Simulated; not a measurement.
**Structure relaxation of Zn3Ge**

Level of theory: DFT r2SCAN, scalar-relativistic, plane waves, PAW.

Zn3Ge was placed on the Li3N structure type (P6/mmm, No. 191), with Ge in place of N, Zn in place of Li, at a guessed volume.

The final relaxation ran on this input, with the default PAW datasets:

```yaml
crystal:
  lattice:
    - [4.5454055992, 0.0, 0.0]
    - [-2.2727027996, 3.9364367194, 0.0]
    - [0.0, 0.0, 4.9348044348]
  atoms:
    - { symbol: Zn, position: [0.0, 0.0, 0.5] }
    - { symbol: Zn, position: [0.3333333333, 0.6666666667, 0.0] }
    - { symbol: Zn, position: [0.6666666667, 0.3333333333, 0.0] }
    - { symbol: Ge, position: [0.0, 0.0, 0.0] }
basis:
  ecutwfc: 500
kpoints:
  mp_grid: { grid: [12, 12, 10] }
hamiltonian:
  xc: r2scan
scf:
  occupations: { method: gaussian, width: 0.1 }
output:
  forces: true
  stress: true
  eigenvalues: true
relax:
  adjacent_minimum: "off"
  f_tol: 0.01
  max_steps: 80
  cell: { stress_tol: 0.05 }
```

Launched as:

```bash
dft run input.yaml --threads 1 --pin off --max-ram 2560MiB --backend cpu --events-out ev --progress --plain --runs-dir out
```

Time: 2.7 min on 1 thread of Intel(R) Xeon(R) Platinum 8375C CPU @ 2.90GHz (Ice Lake), on a shared host, peak memory 0.84 GiB.

The program printed at the end:

```
SCF converged after 6 iterations
Free energy (F): -14278.096560 eV
Harris-Foulkes:  -14278.096560 eV  (|F-HF|=7.28e-12)
Internal energy: -14278.087982 eV  (E = F + TS)
E sigma→0 (E₀):  -14278.092271 eV
Entropy (-TS):   -0.008579 eV (-2.145 meV/atom)
Fermi energy:    7.104340 eV
--- Per-component energies (eV) ---
  E_band       = -180.882049
  E_kinetic    = 500.218022
  E_local      = -8524.286295  (includes V_loc(G=0)·N_el)
  E_nonlocal   = 2263.270634
  E_hartree    = 3666.631956
  E_xc         = -439.689605
  E_vxc        = -227.707461  (∫ρ·V_xc dr)
  E_paw        = -7573.717921  (= ΣΔE_a)
  E_vpaw       = -1538.931948  (= ΣTr[D̂ρ^β])
  E_aug_tail   = -0.000179  (compensation charges beyond the density's cutoff)
  E_vtau       = 13.291196  (kinetic-family band-sum trace: ∫τ·v_τ [+ j·A + Jᵃ·Aᵃ] dr)
  E_ewald      = -4168.880972
  E_core_change = -1.633622  (= ΣΔE_core)
  E_smearing   = -0.008579  (= −TS)
  E_closure    = 0.000000  (closes the sum)
  Σ components = -14278.096560   (vs F -14278.096560, Δ=0.00e0)
--- Forces (eV/Å), atoms counted from 1 ---
  atom   1  Zn     0.00000000     0.00000000     0.00000000
  atom   2  Zn     0.00000000     0.00000000     0.00000000
  atom   3  Zn     0.00000000     0.00000000     0.00000000
  atom   4  Ge     0.00000000     0.00000000     0.00000000
  max |Σ_I F_I| component: 1.11e-16 eV/Å
--- Stress (GPa, compression-positive) ---
       -0.016055       0.000000       0.000000
        0.000000      -0.016055       0.000000
        0.000000       0.000000      -0.021867
  P = ⅓ Tr σ = -0.0180 GPa (-0.180 kbar)
--- Relaxed structure (4 steps of the walk, 4 accepted, 1 SCFs on fresh bases) ---
  F+E_penalty+E_count = -14278.09656020 eV   max|allowed force component| = 1.480e-16 eV/Å   (the final SCF, on the basis selected at the relaxed cell)
  cell:  # Å, volume = 88.4937 Å³
    - [4.587782, 0.0, 0.0]
    - [-2.293891, 3.973136, 0.0]
    - [0.0, 0.0, 4.854853]
  atoms:
    - { symbol: Zn, position: [0.000000, 0.000000, 0.5] }
    - { symbol: Zn, position: [0.333333, 0.666667, 0.0] }
    - { symbol: Zn, position: [0.666667, 0.333333, 0.0] }
    - { symbol: Ge, position: [0.000000, 0.000000, 0.0] }
```

Total energies depend on the potentials used, so only differences within one code and one set of settings carry meaning.

The result has space group P6/mmm (No. 191). Zn on Wyckoff site b (1 atom of the primitive cell) has 2 Ge at 2.43 Å; Zn on Wyckoff site c (2 atoms of the primitive cell) is coordinated by 3 Ge at 2.65 Å and 3 Zn at 2.65 Å; Ge has 2 Zn at 2.43 Å and 6 Zn at 2.65 Å.

Against the elements it lies at 0.46 eV/atom. Energies over the elements count from the elements' standard structures at the same level, with no empirical corrections.

For metals, differences of a few meV/atom aren't resolved.

A structure relaxed within its symmetry needn't be a true minimum.